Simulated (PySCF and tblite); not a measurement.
Values are calculated unless marked as measured or tabulated.
C₃H₇F, numbered as in [CH3:1][CH2:2][CH2:3][F:4].

The ensemble was built from 90 distance-geometry starts (ETKDG and KDG, MMFF94s, GFN2-xTB) and rests on PBE0-D3(BJ)/def2-SVP geometries. Weights use PBE0-D3(BJ)/def2-TZVP energies plus GFN2-xTB zero-point and thermal terms (modes under about 100 cm⁻¹ blended into free rotors). Symmetry numbers and mirror images are counted. Conformers within 4 kcal/mol (GFN2-xTB free energy) were kept, 7 at most. GIAO shieldings: PBE0/pcSseg-2. Shifts are against TMS (¹H), TMS (¹³C), CFCl3 (¹⁹F) at the same level. Programs: PySCF with density fitting and tblite.

Problem. Predict the averaged NMR shifts at 298.15 K.

Solution. ¹H: 4.30 (H3, 2H), 1.60 (H2, 2H), 0.98 (H1, 3H) ppm. ¹³C: 88.3 (C3), 28.5 (C2), 11.3 (C1) ppm. ¹⁹F: -242.2 (F4) ppm.

Problem. How do the conformers differ?

Solution. Torsions listed: C1–C2–C3–F4. Of a mirror pair one member is shown.
| conformer | shape | weight % |
| --- | --- | --- |
| 1 | 60° | 72.0 |
| 2 | 179° | 28.0 |

```tsv
signal	1	2	average
H1	1.04	0.82	0.98
H2	1.56	1.70	1.60
H3	4.34	4.18	4.30
C1	12.1	9.4	11.3
C2	28.7	27.9	28.5
C3	87.9	89.2	88.3
F4	-245.4	-233.9	-242.2
```

Problem. Which signal moves most, for its nucleus, between 200 and 400 K through the change of populations alone?

Solution. F4: -242.5 ppm at 200 K, -242.3 ppm at 250 K, -242.2 ppm at 298.15 K, -242.1 ppm at 350 K, -242.0 ppm at 400 K.

Unscaled ¹⁹F shifts at such levels can be off by tens of ppm; differences between conformers or isomers are more reliable. Shifts are unscaled: against experiment ¹³C can be off by 15 ppm or more and ¹H by 0.8 ppm.

Cost: the calculation behind this (11 atoms in its input) needed 52 s of wall time on one thread of Arm Neoverse V2. The host was shared with other jobs, which can slow a run.
